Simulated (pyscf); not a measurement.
# Concerted two-bond exchange: C₂H₂Br+ (SMILES C1=C[Br+]1) + H₂ (SMILES [H][H]) -> H₃C–CH⁺–Br (SMILES C[CH+]Br)

Gas phase, singlet surface, charge 1. Bonds broken: C1–Br3, H4–H6. Bonds formed: C1–H4, C1–H6. Structures and frequencies: ωB97X-D3(BJ)/def2-SVP in PySCF.

Transition state (Å):

```xyz
7

C     -0.3260     0.2970     0.5868
C      0.7702    -0.1698     0.1229
Br     0.6837    -0.7978    -1.6387
H     -2.3862     0.6318    -1.1749
H     -1.2609     0.6961     0.9862
H     -2.5750    -0.0626    -0.9217
H      1.7164    -0.2140     0.6931
```

One imaginary mode, 232i cm⁻¹; descent along it reached the two sides named.

```
bond    change  reactant side (Å)  saddle  product side
------  ------  -----------------  ------  ------------
C1–Br3  breaks              2.018     2.7           2.9
H4–H6   breaks              0.762   0.763         1.810
C1–H4    forms                3.2     2.7         1.128
C1–H6    forms                3.2     2.7         1.096
```

Electronic energies relative to the separated reactants (eV):

```json
[
 {"level": "ωB97X-D3(BJ)/def2-TZVP", "barrier": "0.44", "reaction energy": "-3.09", "reverse barrier": "3.53"},
 {"level": "PBE/def2-TZVP", "barrier": "0.48", "reaction energy": "-3.05", "reverse barrier": "3.53"},
 {"level": "r²SCAN/def2-TZVP", "barrier": "0.45", "reaction energy": "-3.14", "reverse barrier": "3.59"},
 {"level": "B3LYP-D3(BJ)/def2-TZVP", "barrier": "0.34", "reaction energy": "-3.06", "reverse barrier": "3.40"},
 {"level": "PBE0-D3(BJ)/def2-TZVP", "barrier": "0.48", "reaction energy": "-3.19", "reverse barrier": "3.67"},
 {"level": "M06-2X/def2-TZVP", "barrier": "0.54", "reaction energy": "-2.88", "reverse barrier": "3.41"},
 {"level": "ωB97M-D3(BJ)/def2-TZVP", "barrier": "0.43", "reaction energy": "-3.01", "reverse barrier": "3.44"},
 {"level": "HF/def2-TZVP", "barrier": "0.10", "reaction energy": "-3.20", "reverse barrier": "3.30"}
]
```

With ωB97M-D3(BJ)/def2-TZVP energies and thermal terms (ideal gas, 1 atm, RRHO with modes under 100 cm⁻¹ raised to 100, one conformer, R ln 2 for chiral ones without a mode under 150 cm⁻¹), in eV:

| T (K) | ΔH‡ | ΔG‡ | ΔH | ΔG |
|---|---|---|---|---|
| 298 | 0.44 | 0.68 | -2.71 | -2.36 |
| 600 | 0.45 | 0.93 | -2.76 | -1.99 |
| 900 | 0.46 | 1.17 | -2.78 | -1.60 |
| 1200 | 0.47 | 1.40 | -2.78 | -1.20 |

This saddle turned up in a search for another step; its sides and bond changes are read from the two ends of the descent. This is the saddle that the search found; another between the same sides may lie lower. Elements up to Kr have no core potential and no relativistic terms here.
